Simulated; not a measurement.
in.yaml

```yaml
crystal:
  periodic: [false, false, false]
  atoms:
    - {symbol: Si, position_ang: [0.000000, 0.000000, 1.555634]}
    - {symbol: C, position_ang: [0.000000, 0.000000, -0.126817]}
    - {symbol: H, position_ang: [0.000000, 0.000000, -1.428817]}
basis:
  gaussian: {orbitals: cc-pVDZ}
magnetization: {spin_polarized: false, initial_magnetization: 1}
correlation: {method: sc_nevpt2, electrons: valence, active_space: {window: {electrons: 7, orbitals: 4}}}
```

```sh
$ dft run in.yaml --threads 1 --pin off --events-out ev --progress --plain --max-ram 2393MiB
```

Log:

```
364 factors; integrals over basis functions are off by at most 9.4e-4 eV
mean field evaluation 1: about -8903.3813 eV, gradient 1.4e1 eV
mean field evaluation 2: about -8903.3844 eV, gradient 1.4e1 eV
mean field evaluation 4: about -8904.1970 eV, gradient 2.8e0 eV
mean field evaluation 8: about -8904.2424 eV, gradient 8.5e-3 eV
mean field evaluation 16: about -8901.7127 eV, gradient 3.3e-1 eV
mean field evaluation 32: about -8901.8385 eV, gradient 1.4e0 eV
mean field -8904.24236865 eV, -327.2248715357 hartree, gradient 1.5e-6 eV, S^2 0.750000; 6 other end points of the search recorded, 0 dependent functions left out
reference -8904.24236865 eV, -327.2248715357 hartree; 11, 10 occupied and 26, 27 virtual orbitals, 364 factors
state -8904.24236865 eV, -327.2248715357 hartree
state -8904.24236865 eV, -327.2248715357 hartree; corrected -8908.85272499 eV, -327.3942990061 hartree
WARN: 3 active orbitals are nearly empty or full. The corrections depend on them more than the energy does, and are more stable in an active space without them
Total energy: -8908.85272499 eV, -327.3942990061 hartree
```

Natural occupations: 2.0000 2.0000 2.0000 1.0000.

Ran on 1 thread of Arm Neoverse V1, shared host: 0.81 s wall, 0.07 GiB peak host memory.
